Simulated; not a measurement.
Reaction: C2H6N (SMILES C[CH]N, doublet) → C2H6N (SMILES C[N]C, doublet)
Each species at its own B3LYP-D3(BJ)/def2-TZVP minimum, one conformer.

Property: isomerisation energy (enthalpy at 298 K, B3LYP-D3(BJ) rigid-rotor harmonic-oscillator terms), in kJ/mol. Radicals and triplets start from unrestricted determinants; spin-orbit coupling is neglected. CBS(X,Y): correlation extrapolated as X^-3, Hartree-Fock from the larger set. A bracket is a step between two methods taken in the basis named. The functionals are non-relativistic, so their misses hold any scalar relativity. Double hybrids freeze cores in their MP2 part. 'core' is core correlation in cc-pwCVTZ, 'X2C' scalar relativity in cc-pVTZ-DK, both at CCSD(T).

CCSD(T)/CBS(cc-pVTZ,cc-pVQZ) + [CCSDT(Q) - CCSD(T)]/cc-pVDZ + core + X2C gives 42.2 kJ/mol.

How far off this value is PBE/def2-TZVPD, in which direction, and which of these levels come nearer: B3LYP/def2-TZVPD, PBE0/def2-TZVPD, B2PLYP/def2-TZVPD, CCSD(T)/CBS(cc-pVTZ,cc-pVQZ) + core + X2C?

PBE gives 43.4 kJ/mol, 1.2 kJ/mol above it. Differences of the others: B3LYP/def2-TZVPD -4.8; PBE0/def2-TZVPD -0.7; B2PLYP/def2-TZVPD -2.2; CCSD(T)/CBS(cc-pVTZ,cc-pVQZ) + core + X2C 0.1 kJ/mol. Nearer than PBE: PBE0/def2-TZVPD, CCSD(T)/CBS(cc-pVTZ,cc-pVQZ) + core + X2C.
